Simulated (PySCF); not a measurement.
# BH3O (SMILES BO) at B2PLYP/STO-6G

What is the vertical singlet–triplet gap of BH3O at B2PLYP/STO-6G? Input form: a Python script.

The calculation is run with PySCF 2.14.0.

8 further runs of the same task are left out: 8 set aside as unsound or not needed.

## Step 1: The system as given

BH3O: 5 atoms, total charge 0, spin state singlet. As SMILES, `BO`. Geometry: relaxed at PBE0-D4/def2-TZVP.

Bond lengths: B1–O2 1.348 Å, B1–H3 1.196 Å, B1–H4 1.202 Å, O2–H5 0.961 Å. Angles: B1–O2–H5 113.5°, O2–B1–H3 116.8°, O2–B1–H4 120.7°, H3–B1–H4 122.5°.

## Step 2: The energy at B2PLYP/STO-6G

The input, input.py:

```python
from pyscf import gto, dft, mp

mol = gto.M(
    atom='''
B     -0.428212    -0.666695     0.141163
O      0.781402     1.515182     0.653656
H     -1.550142    -1.635558     1.847774
H     -0.360182    -1.566394    -1.942827
H      1.651621     2.214381    -0.778000
''',
    unit='bohr',
    max_memory=1860,
    verbose=3,
    basis='sto-6g',
)

myscf = dft.RKS(mol)
myscf.xc = '0.53*HF + 0.47*B88, 0.73*LYP'
myscf.grids.level = 5
myscf.conv_tol = 1e-10
myscf.kernel()
if not myscf.converged:
    myscf = myscf.newton().run(myscf.mo_coeff, myscf.mo_occ)

pt = mp.MP2(myscf, frozen=2).run()
e_tot = myscf.e_tot + 0.27 * pt.e_corr
print('PT2 part  %.8f' % (0.27 * pt.e_corr))
print('E = %.10f Eh' % e_tot)
```

The run is started by

```console
$ OMP_NUM_THREADS=1 python input.py
```

What it wrote:

```text
converged SCF energy = -101.328378061745
E(RMP2) = -101.442426407114  E_corr = -0.114048345368998
E(SCS-RMP2) = -101.450245661155  E_corr = -0.121867599409829
PT2 part  -0.03079305
E = -101.3591711150 Eh
```

Run time: 2.3 s. Hardware: 1 thread of Arm Neoverse V1, shared host; peak memory 0.17 GiB.

## Step 3: The triplet, same level

The input, run.py:

```python
from pyscf import gto, dft, mp

molecule = gto.M(
    atom='''
B       -0.226600      -0.352800       0.074700
O        0.413500       0.801800       0.345900
H       -0.820300      -0.865500       0.977800
H       -0.190600      -0.828900      -1.028100
H        0.874000       1.171800      -0.411700
''',
    max_memory=1860,
    verbose=3,
    spin=2,
    basis='sto-6g',
    charge=0,
)

mf = dft.UKS(molecule, xc='0.53*HF + 0.47*B88, 0.73*LYP')
mf.grids.level = 5
mf.conv_tol = 1e-10
mf.kernel()
if not mf.converged:
    mf = mf.newton().run(mf.mo_coeff, mf.mo_occ)

pt = mp.MP2(mf, frozen=2).run()
e_final = mf.e_tot + 0.27 * pt.e_corr
print('PT2 part  %.8f' % (0.27 * pt.e_corr))
print('Final energy', e_final)
```

The run is started by

```console
$ OMP_NUM_THREADS=1 python run.py
```

What it wrote:

```text
WARN: HOMO 0.0819039998322402 >= LUMO -0.314419013123548

WARN: HOMO 0.024374004738088 >= LUMO -0.0593416432576125

WARN: HOMO -0.0190239705837757 >= LUMO -0.0983968493707782

WARN: HOMO -0.0379557740131321 >= LUMO -0.0934185816255949

WARN: HOMO -0.0348243309709381 >= LUMO -0.0896624463506178

WARN: HOMO -0.0354008942879298 >= LUMO -0.0883617485230165

WARN: HOMO -0.0353864247429585 >= LUMO -0.0886156069924916

WARN: HOMO -0.0354521422002382 >= LUMO -0.088627688279361

WARN: HOMO -0.0354538944059882 >= LUMO -0.0886517640829597

WARN: HOMO -0.0354637423322584 >= LUMO -0.0886408007343408

WARN: HOMO -0.0354643271779307 >= LUMO -0.0886423032103246

WARN: HOMO -0.0354638526928724 >= LUMO -0.0886414737511939

WARN: HOMO -0.0354639434511506 >= LUMO -0.0886414640757666

WARN: HOMO -0.0354637940074479 >= LUMO -0.0886414536888379

WARN: HOMO -0.0354638401690973 >= LUMO -0.0886415313293236

WARN: HOMO -0.0354639840758016 >= LUMO -0.0886415088131487

WARN: HOMO -0.0354638802083169 >= LUMO -0.0886415028904715

WARN: HOMO -0.0354639201224071 >= LUMO -0.0886414826951396

converged SCF energy = -101.061248040545  <S^2> = 2.0035321  2S+1 = 3.0023538
E(UMP2) = -101.158017343908  E_corr = -0.0967693033629008
E(SCS-UMP2) = -101.159168789066  E_corr = -0.0979207485204543
PT2 part  -0.02612771
Final energy -101.08737575245345
```

Run time: 5.4 s. Hardware: 1 thread of Arm Neoverse V1, shared host; peak memory 0.18 GiB.

## Step 4: Summary of results

Level: B2PLYP/STO-6G, 2 core orbitals frozen.

| quantity | value |
| --- | --- |
| singlet: total energy | -101.35917 Eh |
| singlet: dipole moment (SCF part) | 1.69 D |
| singlet: HOMO energy (SCF part's orbitals) | -8.30 eV |
| singlet: LUMO energy (SCF part's orbitals) | 5.00 eV |
| singlet: HOMO–LUMO gap (SCF part's orbitals) | 13.29 eV |
| triplet: total energy | -101.08738 Eh |
| triplet: dipole moment (SCF part) | 2.48 D |
| triplet: HOMO energy (SCF part's orbitals) (highest over α and β) | -0.97 eV |
| triplet: ⟨S²⟩ | 2.004 |
| vertical energy of the triplet above the singlet | 7.396 eV |

In words: At this shape the triplet lies 7.40 eV (171 kcal/mol) above the singlet. In a minimal basis such a difference can be off by several eV, whatever the method.
